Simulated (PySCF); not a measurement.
Isomers of C3H7N. Theory: PySCF 2.14.0, density-fitted response routines, TDDFT CAM-B3LYP/def2-SVPD, vertical, gas phase, core orbitals frozen in the response. Geometries: GFN2-xTB; one conformer of each isolated species. Triplets are in the Tamm–Dancoff approximation.

A. `C1CCN1`
B. `NC1CC1`
C. `C/C=N\C`
D. `C[C@@H]1CN1`

Lowest singlet levels (six at most, fewer where fewer were computed) with oscillator strengths:

1. 203 nm (f 0.021); 180 nm (f 0.006); 173 nm (f 0.004); 167 nm (f 0.005); 153 nm (f 0.022); 150 nm (f 0.004); T1 5.84 eV
2. 184 nm (f 0.008); 169 nm (f 0.020); 163 nm (f 0.016); 157 nm (f 0.013); 144 nm (f 0.046); 139 nm (f 0.049); T1 6.50 eV
3. 248 nm (f 0.002); 187 nm (f 0.018); 164 nm (f 0.003); 160 nm (f 0.011); 156 nm (f 0.007); 154 nm (f 0.337); T1 4.21 eV
4. 207 nm (f 0.000); 183 nm (f 0.011); 181 nm (f 0.001); 167 nm (f 0.020); 150 nm (f 0.035); 147 nm (f 0.009); T1 5.71 eV

Question: Which spectrum belongs to which structure?

Answer: 1 = B, 2 = D, 3 = C, 4 = A.
- A: S1 at 5.98 eV, HOMO→LUMO (77%), HOMO→LUMO+1 (19%); Löwdin shares by element: HOMO nitrogen 58%, carbon 20% or more, hydrogen 5% or more (atoms not listed hold the other 17%); LUMO carbon 47%, hydrogen 10% or more (atoms not listed hold the other 43%); HOMO -7.79 and LUMO 1.51 eV; point group Cs, 1 of its 6 listed states under f = 0.0005.
- B: S1 at 6.10 eV, HOMO→LUMO (83%), HOMO→LUMO+3 (10%); Löwdin shares by element: HOMO nitrogen 48%, carbon 37% (atoms not listed hold the other 15%); LUMO carbon 41%, hydrogen 10% or more (atoms not listed hold the other 49%); HOMO -7.88 and LUMO 1.53 eV.
- C: S1 at 4.99 eV, HOMO→LUMO+1 (76%), HOMO→LUMO (22%); Löwdin shares by element: HOMO nitrogen 58%, carbon 30%; LUMO carbon 56%, hydrogen 11% or more (atoms not listed hold the other 34%); HOMO -8.21 and LUMO 1.34 eV.
- D: S1 at 6.74 eV, HOMO→LUMO (76%), HOMO→LUMO+3 (15%); Löwdin shares by element: HOMO nitrogen 55%, carbon 27% or more, hydrogen 5% or more; LUMO carbon 41% or more, hydrogen 20% or more (atoms not listed hold the other 39%); HOMO -8.34 and LUMO 1.48 eV.
A and B have S1 within 0.13 eV of each other; their strongest listed levels stand at 8.24 eV (f 0.035) and 8.09 eV (f 0.022).

Run times: 4 timed runs behind this (TDDFT CAM-B3LYP/def2-SVPD; inputs of 11 atoms) took 8.8 to 11 s of wall time each, on one thread (processor not recorded).
